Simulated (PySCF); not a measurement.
# N2 (nitrogen): QCISD(T)/STO-3G

What is the energy change on altering one bond length of N2 (nitrogen) at QCISD(T)/STO-3G? Input form: a Python script.

Program for the calculation: PySCF 2.14.0.

## 1. The structure to begin with

The species is N2 (2 atoms), meant as a singlet with charge 0. As SMILES, `N#N`. The shape is that of a PBE0-D4/def2-TZVP optimisation.

Bond lengths: N1–N2 1.090 Å.

## 2. The energy at QCISD(T)/STO-3G

Contents of job.py:

```python
from pyscf import gto, scf, cc

molecule = gto.Mole()
molecule.atom = 'N 0.465500 -0.150300 0.239800; N -0.465500 0.150300 -0.239800'
molecule.max_memory = 1860
molecule.spin = 0
molecule.basis = 'sto-3g'
molecule.charge = 0
molecule.verbose = 3
molecule.build()

mf = scf.RHF(molecule)
mf.conv_tol = 1e-10
mf.kernel()
if not mf.converged:
    mf = mf.newton().run(mf.mo_coeff, mf.mo_occ)

mycc = cc.QCISD(mf, frozen=2)
mycc.kernel()
e_t = mycc.qcisd_t()
e_tot = mycc.e_tot + e_t
print('Final energy', e_tot)
```

Started as:

```sh
$ OMP_NUM_THREADS=1 python job.py
```

The log of the run:

```text
converged SCF energy = -107.493380274885
E(QCISD) = -107.6438994652124  E_corr = -0.1505191903269621
QCISD(T) correction = -0.00165775580083247
Final energy -107.6455572210132
```

Run time: 0.66 s. Hardware: 1 thread of Arm Neoverse V1, shared host; peak memory 0.1 GiB.

## 3. The distorted shape

Contents of geometry.xyz:

```xyz
2
N2
N      0.651726    -0.210428     0.335733
N     -0.465500     0.150300    -0.239800
```

Contents of run.py:

```python
from pyscf import gto, cc

mol = gto.Mole()
mol.atom = 'geometry.xyz'
mol.verbose = 3
mol.basis = 'sto-3g'
mol.max_memory = 1860
mol.build()

calc0 = mol.RHF()
calc0.conv_tol = 1e-10
calc0.kernel()
if not calc0.converged:
    calc0 = calc0.newton().run(calc0.mo_coeff, calc0.mo_occ)

mycc = cc.QCISD(calc0, frozen=2)
mycc.kernel()
e_t = mycc.qcisd_t()
energy = mycc.e_tot + e_t
print('E(%s) = %.9f' % ('QCISD(T)', energy))
```

Started as:

```sh
$ OMP_NUM_THREADS=1 python run.py
```

The log of the run:

```text
converged SCF energy = -107.4287275449
E(QCISD) = -107.6482842819354  E_corr = -0.219556737035288
QCISD(T) correction = -0.00241642773969786
E(QCISD(T)) = -107.650700710
```

Wall time 0.82 s (1 thread of Arm Neoverse V1, shared host); peak memory 0.12 GiB.

## 4. Results

Level: QCISD(T)/STO-3G, 2 core orbitals frozen.

```
                                                         quantity          value
                                        first shape: total energy  -107.64556 Eh
                first shape: dipole moment (Hartree–Fock density)         0.00 D
                 first shape: HOMO energy (Hartree–Fock orbitals)      -14.74 eV
                 first shape: LUMO energy (Hartree–Fock orbitals)        7.75 eV
               first shape: HOMO–LUMO gap (Hartree–Fock orbitals)       22.49 eV
         first shape: correlation energy (2 core orbitals frozen)     -152.2 mEh
                                      first shape: (T) correction      -1.66 mEh
                                       first shape: T1 diagnostic          0.003
                                    distorted shape: total energy  -107.65070 Eh
            distorted shape: dipole moment (Hartree–Fock density)         0.00 D
             distorted shape: HOMO energy (Hartree–Fock orbitals)      -12.21 eV
             distorted shape: LUMO energy (Hartree–Fock orbitals)        5.48 eV
           distorted shape: HOMO–LUMO gap (Hartree–Fock orbitals)       17.69 eV
     distorted shape: correlation energy (2 core orbitals frozen)     -222.0 mEh
                                  distorted shape: (T) correction      -2.42 mEh
                                   distorted shape: T1 diagnostic          0.005
energy change with the N1–N2 bond stretched from 1.090 to 1.308 Å      -0.140 eV
```

With the N1–N2 bond stretched from 1.090 to 1.308 Å the energy falls by 0.14 eV (3.2 kcal/mol). The first shape isn't relaxed at this level, so the change isn't measured from a minimum. The minimal basis adds a large error of its own. The triples (first shape) make up 1.1 % of the correlation energy. The triples (distorted shape) make up 1.1 % of the correlation energy.
